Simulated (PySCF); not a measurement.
Ionisation and electron attachment of isobutene

Parent: isobutene, `C=C(C)C` (C4H8). Non-hydrogen atoms are numbered in `[CH2:1]=[C:2]([CH3:3])[CH3:4]`.

Level of theory: PBE0-D3(BJ)/ma-def2-TZVP single points in PySCF, grid level 2; every species was optimised with PBE0-D3(BJ)/ma-def2-SVP. Zero-point and thermal terms (298.15 K, 1 bar) come from unscaled GFN2-xTB harmonic frequencies, with soft modes damped to free rotors in the entropy. These were taken at the GFN2-xTB minima.

Frontier levels of the parent: HOMO -7.02 eV, LUMO 0.11 eV.

Oxidation to the radical cation:
- Vertical ionisation energy (electronic): 9.15 eV
- Adiabatic ionisation energy (with zero-point energy): 8.77 eV
- Adiabatic, electronic part: 8.91 eV
- Vertical gap at the product's structure: 8.49 eV
- Inner reorganisation energy (four-point): 659 meV
- Relaxation of product / of parent: 241 / 418 meV
- ⟨S²⟩ of the product: 0.753
- Largest spin populations: C1 0.69, C2 0.23
- Largest changes of atomic charge: C1 0.26, C2 0.22, H (on C3) 0.09, H (on C4) 0.09
- Distances that move most (Å): C1–C2 1.340 → 1.423; C2–C4 1.500 → 1.464; C2–C3 1.500 → 1.464; C3–H 1.103 → 1.116
- Potential in water: 6.25 V absolute, 1.87 V against Fc+/Fc computed at 4.37 V (solvation -8 → -248 kJ/mol)

Reduction to the radical anion:
| Item | Value |
| --- | --- |
| Vertical electron affinity (electronic) | -0.88 eV |
| Adiabatic electron affinity (with zero-point energy) | -0.70 eV |
| Adiabatic, electronic part | -0.89 eV |
| Vertical gap at the product's structure | -0.88 eV |
| ⟨S²⟩ of the product | 0.750 |
| Largest spin populations | C4 0.20, C3 0.20 |
| Largest changes of atomic charge | C4 -0.18, C3 -0.18, C1 -0.09 |
| Potential in water | 0.68 V absolute, -3.70 V against Fc+/Fc computed at 4.37 V (solvation -8 → -138 kJ/mol) |

Solvents are IEF-PCM continua (electrostatics only, gas-phase structures); absolute potentials refer to an electron at rest in vacuum. Fc+/Fc in water, 4.37 V, is PBE0-D3(BJ)/ma-def2-TZVP on PBE0-D3(BJ)/def2-SVP structures with GFN2-xTB thermal terms. Benchmark calculations put it near 5.0 V in acetonitrile and DMSO, so it is about 0.6 V low, and the value against it can read up to that much too high.

Note: the gas-phase radical anion comes out unbound at this level, so its gas-phase values hang on the basis; a negative vertical affinity means that the electron isn't bound at that structure, so the value and what is derived from it hang on the basis.

Structures, frequencies and single points took 5.8 min of wall time on 1 thread of Arm Neoverse N1 (shared host), launched as `OMP_NUM_THREADS=1 python redox_run.py task.json out`.

Differences come from unrounded values, so a last digit can differ from that of the printed terms.
